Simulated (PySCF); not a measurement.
From results back to the method.

Methylisothiocyanate, C₂H₃NS.
Bonds: C1–N2, N2–C3 (double), C3–S4 (double). Hydrogens: H5, H6, H7 on C1.

The closed-shell ground state was solved 4 times with PySCF (density fitting, gas phase), always in the pcSseg-2 basis (193 functions), with these functionals: B97-2, KT3, PBE0 and wB97X-D. Geometry: PBE0-D3(BJ)/def2-TZVP; no solvent, vibrations or thermal averaging.

| row | total energy (Eh) | HOMO (eV) | LUMO (eV) | dipole (D) |
| --- | --- | --- | --- | --- |
| P | -530.9985 | -6.83 | -0.37 | 3.63 |
| Q | -535.9338 | -6.02 | -1.24 | 3.47 |
| R | -530.9660 | -8.83 | 1.41 | 3.75 |
| S | -530.7211 | -7.06 | -0.33 | 3.65 |

Task: Which functional belongs to which row?

Result: P = B97-2, Q = KT3, R = wB97X-D, S = PBE0. By rising HOMO–LUMO gap: KT3 (GGA) 4.78 eV; B97-2 (global hybrid, 21 % exact exchange) 6.46 eV; PBE0 (global hybrid, 25 % exact exchange) 6.73 eV; wB97X-D (range-separated hybrid) 10.24 eV. Total energies of different functionals aren't bounds to one another; each is stationary for its own functional.

The pairwise dispersion term of wB97X-D wasn't added to the energies; at a given geometry it leaves orbitals and properties as they are.

Wall times with 7 atoms in the input: B97-2/pcSseg-2 NMR shielding, 14 s; PBE0/pcSseg-2 NMR shielding, 17 s; wB97X-D/pcSseg-2 NMR shielding, 18 s; KT3/pcSseg-2 NMR shielding, 21 s. They ran on one thread of Intel Xeon Platinum 8259CL. This isn't a like-for-like benchmark. The hosts were shared with other jobs.
